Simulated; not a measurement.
A set of related cells and their volume per atom.

Cell A: TaN (rock salt, Fm-3m), 2 atoms in the cell; metallic (partly filled levels) with PBE, k-point mesh 14×14×14 on the run's own vectors.
```
TaN
1.0
    0.00000     2.20814     2.20814
    2.20814     0.00000     2.20814
    2.20814     2.20814     0.00000
Ta N
1 1
Direct
  0.50000   0.50000   0.50000
  0.00000   0.00000   0.00000
```

Cell B: TaN (P-6m2), 2 atoms in the cell; this is a cell whose start was taken from, or built on, an entry of a structure database, and that this text hasn't matched to a measured one; metallic (partly filled levels) with PBE, k-point mesh 12×18×18 on the run's own vectors.
```xyz
2
Lattice="0.0000 0.0000 2.8977 2.9500 0.0000 0.0000 -1.4750 2.5548 0.0000" Properties=species:S:1:pos:R:3 pbc="T T T"
Ta     0.0000     0.0000     1.4488
N      1.4750     0.8516     0.0000
```

Plane-wave PAW calculations with the program, its PAW set soft_1. Each column's cells are at rest at that level. Cells are local rest points, mostly with their start's symmetry. The meshes named are those of the closing points.

Values (Å³):

| cell | PBE | r2SCAN (own geometry) |
|---|---|---|
| A | 10.77 | 10.62 |
| B | 10.92 | 10.77 |

With PBE the value of B exceeds that of A by 0.15 Å³. With r2SCAN (own geometry) the value of B exceeds that of A by 0.15 Å³.
